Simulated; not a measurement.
The cluster C₅H₅. Charge 0, multiplicity 2. Geometry PBE-D4/def2-SVPD, that of the charge -1 singlet; atoms count from 1.

Cartesian coordinates in Å:
```
C 0.206 0.445 -1.107
C 0.530 -0.326 1.039
C -1.063 0.082 -0.574
C -0.863 -0.394 0.753
C 1.190 0.193 -0.110
H 0.393 0.850 -2.115
H -1.648 -0.753 1.437
H 2.273 0.369 -0.211
H 1.012 -0.622 1.985
H -2.031 0.156 -1.096
```

The structure comes from a short search, and lower isomers may exist.

Problem. Estimate the Mulliken populations from the PBE0/def2-TZVPD orbitals of the program.

Solution. 
```csv
atom,charge (e),spin (α − β)
C1,-0.40,-0.11
C2,-0.40,-0.11
C3,-0.18,0.36
C4,-0.18,0.36
C5,-0.04,0.57
H6,0.24,0.01
H7,0.24,-0.02
H8,0.25,-0.04
H9,0.24,0.01
H10,0.24,-0.02
```
Mulliken values depend strongly on the basis. With diffuse functions, as here, like atoms can get unlike values, and bond orders can come out too low or too high.

Problem. Where does the spin sit?

Solution. Summed by element: C 1.07, H -0.07, of 1 unpaired in all. Largest on single atoms: C5 0.57, C4 0.36, C3 0.36.

Problem. And the Mayer bond orders between heavy atoms (over 0.3)?

Solution. C1–C3 1.62 (1.42 Å); C1–C5 1.23 (1.42 Å); C2–C4 1.62 (1.42 Å); C2–C5 1.23 (1.42 Å); C3–C4 1.09 (1.42 Å).
